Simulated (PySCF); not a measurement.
These are M06-2X/def2-TZVP // PBE0-D3(BJ)/def2-TZVP (PySCF) values and carry that method's errors. Gas-phase values, no solvent. One relaxed conformer stands for a flexible species; it need not be the lowest. Excitations are Tamm–Dancoff values on a coarser integration grid. The basis has no diffuse functions, so Rydberg states are missing or too high.

Reference species (SMILES): `C=CCC` (C–C–C–C torsion 120°) (neutral, multiplicity 1).

| Property | Value |
|---|---|
| brightest of the four lowest singlets (TDA) | 7.99 eV |
| HOMO–LUMO gap | 9.88 eV |

Changed species: `C=C(C)C`.

### Question
Predict the effect on the brightest of the four lowest singlets (TDA) and HOMO–LUMO gap.

### Answer
the brightest of the four lowest singlets (TDA) decreases by 0.14 eV, to 7.85 eV; the HOMO–LUMO gap falls by 0.17 eV, to 9.71 eV.
